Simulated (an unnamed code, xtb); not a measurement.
Pulling on the C1–C2 bond in C2H4O (SMILES CC=O) (multiplicity 1 held, fragments rigid). Energies count from the point at 1.500 Å.
Geometry at that point (charge 0, multiplicity 1):
```xyz
7

C     -1.150     0.208    -0.113
C      0.319     0.275     0.184
O      1.111    -0.593    -0.071
H     -1.430     1.046    -0.758
H     -1.716     0.325     0.816
H     -1.407    -0.735    -0.592
H      0.656     1.214     0.676
```

U- levels take the lowest unrestricted solution at each point, which mixes spins at long bonds. Active spaces are followed from a long bond inwards. Levels need not reach the same state.

Cores are frozen in the correlated methods.

The values were computed with the unnamed code (Gaussian orbitals); xtb for the GFN methods. Each number belongs to the level named beside it. The GFN methods have no spin term and hold the electronic entropy of 300 K.

Energies in kcal/mol.

| R (Å) | GFN2-xTB | U-HF/cc-pVDZ | U-SCS-MP2/cc-pVDZ | FIC-NEVPT4(SD) on CASSCF(2,2)/cc-pVDZ | FIC-MRCISD on CASSCF(2,2)/cc-pVDZ | FIC-MRCISD+Q on CASSCF(2,2)/cc-pVDZ |
|---|---|---|---|---|---|---|
| 1.200 | 53.0 | 58.6 | 61.1 | 61.7 | 61.1 | 61.5 |
| 1.350 | 9.2 | 10.7 | 12.2 | 12.5 | 12.2 | 12.4 |
| 1.500 | 0.0 | 0.0 | 0.0 | 0.0 | 0.0 | 0.0 |
| 1.650 | 6.7 | 6.5 | 4.6 | 4.3 | 4.7 | 4.4 |
| 1.800 | 20.5 | 20.4 | 16.2 | 15.4 | 16.3 | 15.7 |
| 2.026 | 45.1 | 45.1 | 36.7 | 34.9 | 36.4 | 35.5 |
| 2.251 | 68.7 | 63.8 | 70.1 | 52.4 | 54.5 | 53.3 |
| 2.626 | 98.9 | 73.2 | 88.5 | 73.1 | 75.6 | 74.2 |
| 3.001 | 116.9 | 75.2 | 92.6 | 84.1 | 86.5 | 85.2 |
| 3.451 | 127.0 | 75.7 | 94.0 | 89.5 | 91.8 | 90.6 |
| 4.051 | 130.5 | 75.9 | 94.5 | 91.6 | 93.8 | 92.7 |
| 4.801 | 130.8 | 76.0 | 94.7 | 92.1 | 94.2 | 93.2 |

Doubts at one or more of the structures used: a spin-contaminated determinant (U-HF/cc-pVDZ, U-SCS-MP2/cc-pVDZ).

The unnamed code is an electronic-structure program.
